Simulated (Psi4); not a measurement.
# C4H5N (3-butenenitrile) at CAM-B3LYP/def2-SVP

Aim: the vertical ionisation energy of C4H5N (3-butenenitrile) at CAM-B3LYP/def2-SVP, from 2 runs. 

The results are computed with Psi4 1.11.

3 further runs of the same task are left out: 3 set aside as unsound or not needed.

## Step 1: The system as given

The species is C4H5N (10 atoms), meant as a singlet with charge 0. As SMILES, `C=CCC#N`. The shape is that of a PBE0-D4/def2-TZVP optimisation. This is one conformer, not always the lowest.

Bond lengths: C1–C2 1.322 Å, C2–C3 1.502 Å, C3–C4 1.453 Å, C4–N5 1.149 Å, C1–H6 1.085 Å, C1–H7 1.083 Å, C2–H8 1.086 Å, C3–H9 1.096 Å, C3–H10 1.096 Å. Some angles: C1–C2–C3 125.6°, C2–C3–C4 113.9°, C3–C4–N5 179.2°, C1–C2–H8 120.3°, C3–C2–H8 114.1°, C2–C1–H6 121.8°, C2–C1–H7 120.8°, C2–C3–H9 110.1°, C2–C3–H10 110.1°, C4–C3–H9 108.3°.

## Step 2: Energy and gradient at CAM-B3LYP/def2-SVP

The input, input.inp:

```
memory 1600 mb

molecule system {
  C     -1.129800    -0.688300    -0.726400
  C     -0.331500    -0.736700     0.326700
  C      0.719500     0.278700     0.674500
  C      0.811600     1.377200    -0.272100
  N      0.873900     2.238900    -1.029700
  H     -1.078900     0.123300    -1.444900
  H     -1.863000    -1.465500    -0.902800
  H     -0.403000    -1.561200     1.030500
  H      0.524400     0.697000     1.668600
  H      1.702000    -0.202800     0.738800
  symmetry c1
  no_reorient
  no_com
}

set reference rks
set puream true
set e_convergence 1e-09
set d_convergence 1e-08
set scf_type pk
set dft_radial_points 99
set dft_spherical_points 590

e, wfn = gradient("cam-b3lyp/def2-SVP", return_wfn=True)
oeprop(wfn, "DIPOLE", "QUADRUPOLE", "WIBERG_LOWDIN_INDICES", title="CAM-B3LYP")
print_variables()
```

Started as:

```sh
$ psi4 -i input.inp -o input.out -n 1
```

input.out, shortened:

```text
[...]
  Running in c1 symmetry.
[...]
  Nuclear repulsion =  143.411191678267613
[...]
  Multiplicity = 1
[...]
  Nalpha       = 18
  Nbeta        = 18
[...]
    Number of basis functions: 95
[...]
   @RKS iter   1:  -209.63841145693200   -6.28540e-01   6.85117e-03 DIIS/ADIIS
[...]
   @RKS iter  12:  -209.86739304199364   -3.18323e-12   5.45350e-09 DIIS
[...]
    Orbital Energies [Eh]
    ---------------------
    Doubly Occupied:
       1A    -14.400201     2A    -10.317424     3A    -10.301949
       4A    -10.287410     5A    -10.269905     6A     -0.984047
       7A     -0.904373     8A     -0.810424     9A     -0.667794
      10A     -0.586059    11A     -0.554709    12A     -0.546156
      13A     -0.494063    14A     -0.444094    15A     -0.427374
      16A     -0.400978    17A     -0.400295    18A     -0.343658
[...]
  @RKS Final Energy:  -209.86739304199364
   => Energetics <=
    Nuclear Repulsion Energy =            143.4111916782676133
    One-Electron Energy =                -565.3139300843092769
    Two-Electron Energy =                 233.9611886495705733
    DFT Exchange-Correlation Energy =     -21.9258432855225784
    Empirical Dispersion Energy =           0.0000000000000000
    VV10 Nonlocal Energy =                  0.0000000000000000
    Total Energy =                       -209.8673930419936369
[...]
  -Total Gradient:
     Atom            X                  Y                   Z
    ------   -----------------  -----------------  -----------------
       1        0.000985108948     0.000556733014     0.000816395940
       2       -0.002275906410    -0.001698277049    -0.001239734868
       3        0.001147639718     0.001545999377    -0.000118651241
       4       -0.000865904686     0.000651318811    -0.001589053441
       5       -0.000426014336    -0.006434531750     0.005616638546
       6       -0.000207417652    -0.004294512685     0.003834564430
       7        0.004351069425     0.004525090538     0.001103992839
       8        0.000691188605     0.004647502804    -0.003634327321
       9        0.000646236093    -0.001551434611    -0.004263848285
      10       -0.004045116608     0.002052691524    -0.000525440882
[...]
 Multipole Moments:
 ------------------------------------------------------------------------------------
     Multipole            Electronic (a.u.)      Nuclear  (a.u.)        Total (a.u.)
 ------------------------------------------------------------------------------------
 L = 1.  Multiply by 2.5417464519 to convert [e a0] to [Debye]
 Dipole X            :        -10.3424410           10.2377803           -0.1046607
 Dipole Y            :        -28.7716349           27.6816531           -1.0899817
 Dipole Z            :         12.4539958          -11.5301640            0.9238319
 Magnitude           :                                                    1.4326477
 L = 2.  Multiply by 1.3450342976 to convert [e a0^2] to [Debye ang]
 Quadrupole XX       :       -124.2719031          102.4581411          -21.8137620
 Quadrupole XY       :       -111.9639046          110.6438417           -1.3200629
[...]
```

Run time: 47 s. Hardware: 1 thread of Intel Xeon Platinum 8259CL at 2.50GHz (Skylake/Cascade Lake), shared host; peak memory 0.9 GiB.

## Step 3: The doublet cation: the energy at UCAM-B3LYP/def2-SVP

The input, c4h5n.in:

```
memory 1600 MB

molecule molecule1 {
  1 2
  C
  C 1 r2
  C 2 r3 1 a3
  C 3 r4 2 a4 1 d4
  N 4 r5 2 a5 1 d5
  H 1 r6 2 a6 3 d6
  H 1 r7 6 a7 2 d7
  H 2 r8 1 a8 7 d8
  H 3 r9 4 a9 2 d9
  H 3 r10 9 a10 4 d10

  r2 = 1.322363
  r3 = 1.502199
  a3 = 125.59205
  r4 = 1.453009
  a4 = 113.86211
  d4 = -0.12447
  r5 = 1.149072
  a5 = 145.53812
  d5 = -0.21675
  r6 = 1.085139
  a6 = 121.75988
  d6 = 0.04997
  r7 = 1.082931
  a7 = 117.43059
  d7 = -179.95096
  r8 = 1.086392
  a8 = 120.2627
  d8 = -0.01261
  r9 = 1.096026
  a9 = 108.27866
  d9 = -122.79223
  r10 = 1.096031
  a10 = 105.90373
  d10 = 115.94082
  symmetry c1
  no_reorient
  no_com
}

set basis def2-SVP
set reference uks
set puream true
set e_convergence 1e-09
set d_convergence 1e-08
set scf_type pk
set dft_radial_points 99
set dft_spherical_points 590
set maxiter 200

e_tot, wfn = energy('cam-b3lyp', return_wfn=True)
oeprop(wfn, 'DIPOLE', 'QUADRUPOLE', 'LOWDIN_CHARGES', title='CAM-B3LYP')
```

Started as:

```sh
$ psi4 -i c4h5n.in -o c4h5n.out -n 1
```

c4h5n.out, shortened:

```text
[...]
  Running in c1 symmetry.
[...]
  Nuclear repulsion =  143.411209948302115
[...]
  Multiplicity = 2
[...]
  Nalpha       = 18
  Nbeta        = 17
[...]
    Number of basis functions: 95
[...]
   @UKS iter   1:  -209.34222274566983   -3.32350e-01   5.39874e-03 ADIIS/DIIS
[...]
   @UKS iter  18:  -209.48371035086774   -4.63274e-12   9.73345e-09 DIIS
[...]
   @S^2 Observed:                7.522035857E-01
[...]
  @UKS Final Energy:  -209.48371035086774
   => Energetics <=
    Nuclear Repulsion Energy =            143.4112099483021154
    One-Electron Energy =                -556.6278210443547323
    Two-Electron Energy =                 225.4688174553879776
    DFT Exchange-Correlation Energy =     -21.7359167102031137
    Empirical Dispersion Energy =           0.0000000000000000
    VV10 Nonlocal Energy =                  0.0000000000000000
    Total Energy =                       -209.4837103508677387
[...]
 Multipole Moments:
 ------------------------------------------------------------------------------------
     Multipole            Electronic (a.u.)      Nuclear  (a.u.)        Total (a.u.)
 ------------------------------------------------------------------------------------
 L = 1.  Multiply by 2.5417464519 to convert [e a0] to [Debye]
 Dipole X            :         -0.0042163            0.0104711            0.0062548
 Dipole Y            :         -2.2272148            5.2059557            2.9787408
 Dipole Z            :         -0.3482688            0.5811562            0.2328874
 Magnitude           :                                                    2.9878375
 L = 2.  Multiply by 1.3450342976 to convert [e a0^2] to [Debye ang]
 Quadrupole XX       :        -24.8949632            5.4662096          -19.4287536
 Quadrupole XY       :         -0.4143611            0.4127605           -0.0016006
[...]
```

It took 73 s on 1 thread of Intel Xeon Platinum 8259CL at 2.50GHz (Skylake/Cascade Lake), shared host; peak memory 0.91 GiB.

## Step 4: Summary of results

Level: CAM-B3LYP/def2-SVP.

| quantity | value |
| --- | --- |
| singlet C4H5N: total energy | -209.86739 Eh |
| singlet C4H5N: dipole moment | 3.64 D |
| singlet C4H5N: HOMO energy | -9.35 eV |
| singlet C4H5N: LUMO energy | 1.32 eV |
| singlet C4H5N: HOMO–LUMO gap | 10.67 eV |
| singlet C4H5N: largest force on an atom | 0.440 eV/Å |
| doublet cation: total energy | -209.48371 Eh |
| doublet cation: HOMO energy (highest over α and β) | -15.88 eV |
| doublet cation: LUMO energy (lowest over α and β) | -11.53 eV |
| doublet cation: ⟨S²⟩ | 0.752 |
| vertical ionisation energy (to the doublet cation) | 10.441 eV |

In words: Removing an electron at fixed nuclei costs 10.44 eV (1007 kJ/mol). The largest force (singlet C4H5N) is 0.44 eV/Å: the shape isn't a stationary point for this species at this level. −ε(HOMO) before ionisation, 9.35 eV, is 1.09 eV below this ionisation energy.
